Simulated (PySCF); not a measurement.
Dipole moment and polarisability of `C#CC(C)(F)F`

Compound: C4H4F2.
Cartesian coordinates in Å at the GFN2-xTB level; atoms count from 1:
```
atom  x, y, z in Å
C1     2.276    0.369    0.303
C2     1.158   -0.012    0.115
C3    -0.197   -0.494   -0.133
C4    -1.245    0.284    0.648
F5    -0.281   -1.826    0.174
F6    -0.474   -0.430   -1.473
H7     3.251    0.715    0.477
H8    -1.204    1.332    0.362
H9    -2.229   -0.119    0.420
H10   -1.047    0.186    1.712
```

Level: PBE0/def2-SVPD (PySCF), static field, nuclei fixed, core orbitals frozen in the response. The polarisability tensor in these axes (au):

```
x   60.72  5.02  1.75
y    5.02 42.22  1.47
z    1.75  1.47 40.81
```

Q: What are the eigenvalues, a third of the trace, and Δα (Δα² = ½Σ(αi − αj)² over the three pairs)?

A: Principal values 39.78, 41.78 and 62.19 au; mean 47.92 au = 7.10 Å³ = 7.90 × 10⁻⁴⁰ C²·m²/J; Δα = 21.49 au (45 % of the mean).

Q: What is the dipole moment, and where does it point?

A: (0.42, 1.92, 1.57) D, 2.51 D in size, pointing from the negative to the positive side. Measured along this direction, the outermost atoms are F5 and F6 at the negative end and H7 at the positive end.

Q: What depolarisation ratio follows for Rayleigh scattering of linearly polarised light, taking the static tensor?

A: ρ = 3Δα²/(45ᾱ² + 4Δα²) = 1384.9/(103320 + 1846.6) = 0.0132.

Q: Find the Langevin capture rate constant for NO+ (29.998 u) meeting this molecule (90.028 u), k = 2.342 × 10⁻⁹ cm³/s × √(α in Å³ / reduced mass in u).

A: The reduced mass is 22.50 u, so k = 1.32 × 10⁻⁹ cm³/s. The formula leaves out the permanent dipole, which adds to the capture rate.

Q: How large is μ²/3kT at 350 K beside α?

A: In Gaussian units μ²/3kT = 43.57 Å³ against 7.10 Å³, a ratio of 6.14; the Debye molar polarisation (4π/3)N_A(α + μ²/3kT) is 127.8 cm³/mol, leaving out the vibrational part.

Q: Give the eigenvalues of the traceless quadrupole moment Θ = ½Σq(3rr − r²1), origin at the centre of nuclear charge.

A: -5.89, -2.96, 8.85 D·Å. The values depend on the origin, since the dipole doesn't vanish. The electronic extent ⟨r²⟩ about the same centre is 522 bohr², a root-mean-square distance of 1.78 Å for the 46 electrons.

Q: In TDDFT the mean static polarisability is Σ f/ω² over all singlet excitations (ω in hartree). How much of it do the 8 lowest give? Their energies (eV) and oscillator strengths: 6.52, 0.0001; 6.89, 0.0005; 6.99, 0.0004; 8.35, 0.0653; 8.44, 0.0505; 8.77, 0.0000; 9.09, 0.0078; 9.17, 0.1204.

A: They add up to 2.37 au, 4.9 % of the 47.92 au; the largest single term is 1.06 au, from the state at 9.17 eV. Terms in order: 0.00, 0.01, 0.01, 0.69, 0.52, 0.00, 0.07, 1.06 au. Higher excitations give the rest. The strengths listed sum to 0.245.

Geometry: GFN2-xTB; no solvent, vibrations or thermal averaging.

The TDDFT PBE0/def2-SVPD run behind this (10 atoms in its input) took 54 s on one thread of Intel Xeon at 2.5 GHz, with a peak memory of 0.66 GiB. The host was shared, so the time is rough.
